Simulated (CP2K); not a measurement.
# HNC (hydrogen isocyanide) at HCTH407-D3(BJ)/SZV-GTH (core potential, electric field (0, -0.01, 0) a.u., ngrids 4), part 2 of 2

CP2K 2026.2. Earlier steps stand in the parts before.

### Step 3. The distorted shape

gas.inp

```
&GLOBAL
    PROJECT gas
    RUN_TYPE ENERGY_FORCE
    PRINT_LEVEL MEDIUM
&END

&FORCE_EVAL
    METHOD QUICKSTEP
    &DFT
        BASIS_SET_FILE_NAME GTH_BASIS_SETS
        POTENTIAL_FILE_NAME POTENTIAL_UZH
        CHARGE 0
        MULTIPLICITY 1
        &QS
            METHOD GAPW_XC
            EPS_DEFAULT 1.0E-10
        &END
        &MGRID
            CUTOFF 250
            REL_CUTOFF 60
            NGRIDS 4
        &END
        &POISSON
            PERIODIC NONE
            POISSON_SOLVER MULTIPOLE
        &END
        &SCF
            SCF_GUESS ATOMIC
            EPS_SCF 1.0E-06
            MAX_SCF 40
            &OT ON
                MINIMIZER CG
                PRECONDITIONER FULL_SINGLE_INVERSE
            &END
            &OUTER_SCF
                EPS_SCF 1.0E-06
                MAX_SCF 10
            &END
        &END
        &XC
            &XC_FUNCTIONAL
                &GGA_XC_HCTH_407
                &END
            &END
            &VDW_POTENTIAL
                POTENTIAL_TYPE PAIR_POTENTIAL
                &PAIR_POTENTIAL
                    TYPE DFTD3(BJ)
                    PARAMETER_FILE_NAME dftd3.dat
                    REFERENCE_FUNCTIONAL HCTH407
                    R_CUTOFF 15
                &END
            &END
        &END
        &EXTERNAL_POTENTIAL
            FUNCTION A*(Y-B)
            PARAMETERS A B
            VALUES 0.01 4.35
            UNITS hartree*bohr^-1 angstrom
        &END
        &PRINT
            &MOMENTS
                PERIODIC F
                REFERENCE COM
                MAX_MOMENT 1
            &END
            &MO_CUBES
                NLUMO 5
                NHOMO -1
                WRITE_CUBE F
            &END
            &HIRSHFELD OFF
            &END
        &END
    &END
    &SUBSYS
        &CELL
            ABC [angstrom] 8.2 8.7 7.5
            PERIODIC NONE
        &END
        &COORD
            C     -0.580495     0.905692    -0.205779
            N      0.034211    -0.045015     0.109260
            H      0.588187    -0.790070     0.275898
        &END
        &TOPOLOGY
            &CENTER_COORDINATES
            &END
        &END
        &KIND C
            BASIS_SET SZV-GTH-q4
            POTENTIAL GTH-SCAN-q4
        &END
        &KIND N
            BASIS_SET SZV-GTH-q5
            POTENTIAL GTH-SCAN-q5
        &END
        &KIND H
            BASIS_SET SZV-GTH-q1
            POTENTIAL GTH-SCAN-q1
        &END
    &END
    &PRINT
        &FORCES ON
        &END
    &END
&END
```

The run is started by

```bash
$ OMP_NUM_THREADS=1 cp2k.psmp -i gas.inp > gas.out 2>&1
```

Log:

```text
CP2K| version string:                                       CP2K version 2026.2
 CP2K| Input file name                                                   gas.inp

 GLOBAL| Basis set file name                                      GTH_BASIS_SETS
 GLOBAL| Potential file name                                       POTENTIAL_UZH
 GLOBAL| Coordinate file name                                      __STD_INPUT__
 GLOBAL| Method name                                                        CP2K
 GLOBAL| Project name                                                        gas
 GLOBAL| Run type                                                   ENERGY_FORCE
 GLOBAL| FFT library                                                       FFTW3
 GLOBAL| Diagonalization library                                       ScaLAPACK
 GLOBAL| Global print level                                               MEDIUM
 GLOBAL| Total number of message passing processes                             1
 GLOBAL| Number of threads for this process                                    1
 GLOBAL| CPU model name                                                  UNKNOWN

 CELL| Volume [angstrom^3]:                                           535.050000
 CELL| Vector a [angstrom]:       8.200     0.000     0.000   |a| =     8.200000
 CELL| Vector b [angstrom]:       0.000     8.700     0.000   |b| =     8.700000
 CELL| Vector c [angstrom]:       0.000     0.000     7.500   |c| =     7.500000
 CELL| Angle (b,c), alpha [degree]:                                    90.000000
 CELL| Angle (a,c), beta  [degree]:                                    90.000000
 CELL| Angle (a,b), gamma [degree]:                                    90.000000
 CELL| Numerically orthorhombic:                                             YES
 CELL| Periodicity                                                          NONE

 GENERATE|  Preliminary Number of Bonds generated:                             0
 GENERATE|  Achieved consistency in connectivity generation.

 PW_GRID| Information for grid number                                          1
 PW_GRID| Cutoff [a.u.]                                                     42.1
 PW_GRID| spherical cutoff:                                                   NO
 PW_GRID|   Bounds   1              0      49                Points:          50
 PW_GRID|   Bounds   2              0      49                Points:          50
 PW_GRID|   Bounds   3              0      49                Points:          50
 PW_GRID| Volume element (a.u.^3)  0.2889E-01     Volume (a.u.^3)      3610.6964
 PW_GRID| Grid span                                                    HALFSPACE

 DFT| Spin restricted Kohn-Sham (RKS) calculation                            RKS
 DFT| Multiplicity                                                             1
 DFT| Number of spin states                                                    1
 DFT| Charge                                                                   0
 DFT| Self-interaction correction (SIC)                                       NO
 DFT| Cutoffs: density                                              1.000000E-10
 DFT|          gradient                                             1.000000E-10
 DFT|          tau                                                  1.000000E-10
 DFT|          cutoff_smoothing_range                               0.000000E+00
 DFT| XC density smoothing                                                  NONE
 DFT| XC derivatives                                                          PW

 FUNCTIONAL| GGA_XC_HCTH_407:
 FUNCTIONAL| {scale=1.000, spin-unpolarized}

 vdW POTENTIAL|                                                   Pair Potential
 vdW POTENTIAL|          DFT-D3 (Version 3.1)
 vdW POTENTIAL|          Potential Form: S. Grimme et al, JCP 132: 154104 (2010)
 vdW POTENTIAL|          BJ Damping: S. Grimme et al, JCC 32: 1456 (2011)
 vdW POTENTIAL|          Cutoff Radius [Bohr]:                             28.35
 vdW POTENTIAL|          s6 Scaling Factor:                               1.0000
 vdW POTENTIAL|          a1 Damping Factor:                               0.0000
 vdW POTENTIAL|          s8 Scaling Factor:                               0.6490
 vdW POTENTIAL|          a2 Damping Factor:                               4.8162
 vdW POTENTIAL|          Cutoff for CN calculation:                   0.1000E-05

 QS| Method:                                                             GAPW_XC
 QS| Density plane wave grid type                        NON-SPHERICAL FULLSPACE
 QS| Number of grid levels:                                                    4
 QS| Density cutoff [a.u.]:                                                125.0
 QS| Multi grid cutoff [a.u.]: 1) grid level                               125.0
 QS|                           2) grid level                                41.7
 QS|                           3) grid level                                13.9
 QS|                           4) grid level                                 4.6
 QS| Grid level progression factor:                                          3.0
 QS| Relative density cutoff [a.u.]:                                        30.0
 QS| Interaction thresholds: eps_pgf_orb:                                1.0E-05
 QS|                         eps_filter_matrix:                          0.0E+00
 QS|                         eps_core_charge:                            1.0E-12
 QS|                         eps_rho_gspace:                             1.0E-10
 QS|                         eps_rho_rspace:                             1.0E-10
 QS|                         eps_gvg_rspace:                             1.0E-05
[... 217 lines left out ...]
 Energy components [Hartree]           Total Energy ::           -5.277841695959
[... 1 line left out ...]
                                     Kinetic Energy ::            3.393666251542
[... 2 lines left out ...]
                                        Core Energy ::           -8.277197280576
[... 1 line left out ...]
                                     Coulomb Energy ::            4.371513486101
[... 1 line left out ...]
                       Local Pseudopotential Energy ::          -12.356438130121
[... 22 lines left out ...]
                  Iteration          Convergence                     Energy [au]
[... 4 lines left out ...]
                                        Band Energy ::           -1.616605943785
[... 1 line left out ...]
                                   Potential Energy ::          -16.331579235681
[... 2 lines left out ...]
                                          XC Energy ::           -2.162186471714
[... 1 line left out ...]
                       Total Pseudopotential Energy ::          -22.362667767982
[... 1 line left out ...]
                    Nonlocal Pseudopotential Energy ::            0.953086099129
[... 24 lines left out ...]
 Energy components [Hartree]           Total Energy ::           -0.419493319823
[... 1 line left out ...]
                                     Kinetic Energy ::            0.536311410145
[... 2 lines left out ...]
                                        Core Energy ::           -0.482562650569
[... 1 line left out ...]
                                     Coulomb Energy ::            0.328440850186
[... 1 line left out ...]
                       Local Pseudopotential Energy ::           -1.033998984676
[... 31 lines left out ...]
  Step     Update method      Time    Convergence         Total energy    Change
[... 3 lines left out ...]
  Decoupling Energy:                                               0.0000032420
[... 3 lines left out ...]
  Decoupling Energy:                                               0.0004369401
[... 3 lines left out ...]
  Decoupling Energy:                                               0.0003315664
[... 3 lines left out ...]
  Decoupling Energy:                                               0.0003404470
[... 3 lines left out ...]
  Decoupling Energy:                                               0.0004420063
[... 3 lines left out ...]
  Decoupling Energy:                                               0.0004147865
[... 3 lines left out ...]
  Decoupling Energy:                                               0.0004098092
[... 3 lines left out ...]
  Decoupling Energy:                                               0.0004083942
[... 3 lines left out ...]
  Decoupling Energy:                                               0.0004104968
[... 3 lines left out ...]
  Decoupling Energy:                                               0.0004088443
[... 3 lines left out ...]
  Decoupling Energy:                                               0.0004092928
[... 3 lines left out ...]
  Decoupling Energy:                                               0.0004092693
[... 3 lines left out ...]
  Decoupling Energy:                                               0.0004092494
[... 1 line left out ...]
  Decoupling Energy:                                               0.0004092508
    14 OT CG       0.62E-01    0.3     0.00001260       -16.0430421554 -1.40E-09
  Decoupling Energy:                                               0.0004092758
     - OT LS       0.10E+00    0.2                      -16.0430421557
  Decoupling Energy:                                               0.0004092917
    15 OT CG       0.10E+00    0.3     0.00000727       -16.0430421557 -3.62E-10
  Decoupling Energy:                                               0.0004092666
     - OT LS       0.58E-01    0.2                      -16.0430421558
  Decoupling Energy:                                               0.0004092773
    16 OT CG       0.58E-01    0.3     0.00000308       -16.0430421558 -6.91E-11
  Decoupling Energy:                                               0.0004092798
     - OT LS       0.68E-01    0.2                      -16.0430421558
  Decoupling Energy:                                               0.0004092803
    17 OT CG       0.68E-01    0.3     0.00000134       -16.0430421558 -1.44E-11
  Decoupling Energy:                                               0.0004092822
     - OT LS       0.67E-01    0.2                      -16.0430421558
  Decoupling Energy:                                               0.0004092822
    18 OT CG       0.67E-01    0.3     0.00000072       -16.0430421558 -2.64E-12

  *** SCF run converged in    18 steps ***

  Electronic density on regular grids:        -10.0000000000       -0.0000000000
  Core density on regular grids:                9.9999999980       -0.0000000020
  Total charge density on r-space grids:       -0.0000000020
  Total charge density g-space grids:          -0.0000000020

  Overlap energy of the core charge distribution:               0.00000483731447
  Self energy of the core charge distribution:                -39.64370979671752
  Core Hamiltonian energy:                                     10.88761071931130
  Hartree energy:                                              17.13617453972670
  Exchange-correlation energy:                                 -4.32428126270620
  Dispersion energy:                                           -0.00587412039004

  GAPW_XC| Exc from hard and soft atomic rho1:                 -0.08299436390649

  Total energy:                                               -16.04304215582972

  outer SCF iter =    1 RMS gradient =   0.72E-06 energy =        -16.0430421558
  outer SCF loop converged in   1 iterations or   35 steps

 !-----------------------------------------------------------------------------!
                     Mulliken Population Analysis

 #  Atom  Element  Kind  Atomic population                           Net charge
       1     C        1          3.864290                              0.135710
       2     N        2          5.631561                             -0.631561
       3     H        3          0.504149                              0.495851
 # Total charge                             10.000000                 -0.000000

 !-----------------------------------------------------------------------------!

 ELECTRIC/MAGNETIC MOMENTS
  Reference Point [Bohr]              7.32804854      8.77192543      6.97385414
  Charges
    Electronic=    -10.00000000    Core=    10.00000000    Total=    -0.00000000
  Dipoles are based on the traditional operator.
  Dipole moment [Debye]
    X=  0.1738272E+01 Y= -0.2535332E+01 Z=  0.5951761E+00  Total=      3.1310918

  Eigenvalues of the occupied subspace spin            1
 ---------------------------------------------
      -1.01233750     -0.73897124     -0.46294072     -0.46284598
      -0.36647893
 Fermi Energy [eV] :   -9.972399

  Using OT eigensolver for additional unoccupied orbitals spin            1
  Lowest Eigenvalues of the unoccupied subspace spin            1
 -----------------------------------------------------
 OT| Eigensolver reached convergence in 1 iterations
      -0.14390871     -0.14316980      0.15332342      0.65707890

 HOMO - LUMO gap [eV] :    6.056444
  Decoupling Energy:                                               0.0004092805

 ENERGY| Total FORCE_EVAL ( QS ) energy [hartree]            -16.043042155830623

 FORCES| Atomic forces [hartree/bohr]
 FORCES|   Atom     x               y               z               |f|
 FORCES|      1 -1.51022835E-01  2.31855167E-01 -7.42092570E-02   2.86481638E-01
 FORCES|      2  3.68399226E-02 -6.94023151E-02  3.56421648E-02   8.62799232E-02
 FORCES|      3  1.14397579E-01 -1.62545701E-01  3.80943694E-02   2.02383527E-01
 FORCES| Sum     2.14666683E-04 -9.28492982E-05 -4.72722823E-04
 FORCES| Total atomic force                                       5.27417904E-04

 MEMORY| Estimated peak process memory [MiB]                                 359

 -------------------------------------------------------------------------------
 ----                             MULTIGRID INFO                            ----
 -------------------------------------------------------------------------------
 count for grid        1:           1332          cutoff [a.u.]          125.00
 count for grid        2:            356          cutoff [a.u.]           41.67
 count for grid        3:            132          cutoff [a.u.]           13.89
 count for grid        4:              8          cutoff [a.u.]            4.63
 total gridlevel count  :           1828

 -------------------------------------------------------------------------------
 -                                                                             -
 -                                T I M I N G                                  -
 -                                                                             -
 -------------------------------------------------------------------------------
 SUBROUTINE                       CALLS  ASD         SELF TIME        TOTAL TIME
                                MAXIMUM       AVERAGE  MAXIMUM  AVERAGE  MAXIMUM
 CP2K                                 1  1.0    0.029    0.029    8.842    8.842
 qs_forces                            1  2.0    0.000    0.000    8.625    8.625
 qs_energies                          1  3.0    0.000    0.000    8.377    8.377
 scf_env_do_scf                       1  4.0    0.000    0.000    8.257    8.257
 scf_env_do_scf_inner_loop           35  5.0    0.002    0.002    7.995    7.995
 rebuild_ks_matrix                   36  6.9    0.000    0.000    6.371    6.371
 qs_ks_build_kohn_sham_matrix        36  7.9    0.003    0.003    6.371    6.371
 qs_ks_update_qs_env                 36  6.0    0.000    0.000    6.125    6.125
 qs_vxc_create                       36  8.9    0.001    0.001    4.799    4.799
 fft_wrap_pw1pw2                    716 10.6    0.008    0.008    4.382    4.382
 fft_wrap_pw1pw2_130                386 12.1    0.040    0.040    4.178    4.178
 xc_rho_set_and_dset_create          36 10.9    0.047    0.047    3.656    3.656
 xc_vxc_pw_create                    19  9.8    0.046    0.046    3.316    3.316
 fft3d_s                            717 12.6    2.804    2.804    2.810    2.810
 xc_functional_eval                 252 11.1    0.001    0.001    2.570    2.570
 -------------------------------------------------------------------------------

 -------------------------------------------------------------------------------
```

Wall time 9.3 s (1 thread of Arm Neoverse V2, shared host); peak memory 0.35 GiB.

### Step 4. Outcome

The summary covers parts 1 to 2.

At HCTH407-D3(BJ)/SZV-GTH (core potential, electric field (0, -0.01, 0) a.u., ngrids 4):

| quantity | value |
| --- | --- |
| first shape: total energy | -16.05281 Eh |
| first shape: dipole moment | 3.34 D |
| first shape: HOMO–LUMO gap | 6.16 eV |
| first shape: dispersion energy | -15.33 kJ/mol |
| first shape: largest force on an atom | 16.657 eV/Å |
| distorted shape: total energy | -16.04304 Eh |
| distorted shape: dipole moment | 3.13 D |
| distorted shape: HOMO–LUMO gap | 6.06 eV |
| distorted shape: dispersion energy | -15.42 kJ/mol |
| distorted shape: largest force on an atom | 14.731 eV/Å |
| energy change with the atoms displaced | 0.266 eV |

What this shows: With the atoms displaced the energy rises by 0.27 eV (6.1 kcal/mol). The first shape isn't relaxed at this level, so the change isn't measured from a minimum. The minimal basis adds a large error of its own. The largest force (first shape) is 16.66 eV/Å: too large for a shape near rest; a basis without polarisation functions on a geometry from another level can give that.
